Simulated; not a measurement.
# C2H3NO, SMILES OC1=CN1: vertical energies of changing the electron count

With the program through its Python package.

`c2h3no.xyz`
```text
7

O    -0.70400    1.26830   -0.31090
C     0.30540    0.46220   -0.38520
C     0.68950   -0.23460    0.66100
N     0.20110   -0.87350   -0.36710
H    -1.52580    0.71650   -0.32760
H     0.24100   -0.07290    1.63350
H     0.85410   -1.33410   -0.94950
```

Run as a notebook:

**Cell 1**
```python
import dft as az
```

**Cell 2**
```python
BASIS = "cc-pVDZ"
XC = "R2SCAN0"
```

**Cell 3**
```python
def energy_of(molecule, charge=0, unpaired=0):
    calc = molecule.calculation().basis(gaussian=BASIS).functional(XC)
    if charge:
        calc = calc.charge(charge)
    if unpaired:
        calc = calc.spin("collinear", total=unpaired)
    return calc.run(threads=1).report["free_energy_ev"]
```

**Cell 4**
```python
geometry = az.Crystal.molecule_from_extxyz("c2h3no.xyz")
```

**Cell 5**
```python
parent = energy_of(geometry, 0, 0)
cation = energy_of(geometry, 1, 1)
print(f"E(N)   = {parent:.5f} eV")
print(f"E(N-1) = {cation:.5f} eV  (1 unpaired)")
print(f"vertical ionisation energy {cation - parent:.3f} eV")
```
Output:
```text
E(N)   = -5649.83599 eV
E(N-1) = -5641.68190 eV  (1 unpaired)
vertical ionisation energy 8.154 eV
```

At this unrelaxed geometry removing an electron costs 8.15 eV.

Total energies depend on the basis set; only differences at equal settings carry meaning. The geometry is a force-field or estimated start, not a minimum of this method, and the basis set is short of its limit. All parts are taken at fixed geometry, without zero-point energy. At an unrelaxed start these energies can be a whole eV from those at the minimum, and a small affinity can change sign. Hardware and time: 9.5 s on 1 thread of Arm Neoverse V2, with other jobs on the host, peak memory 0.24 GiB.

(Lines on the test bed's own set-up are left out of the output.)
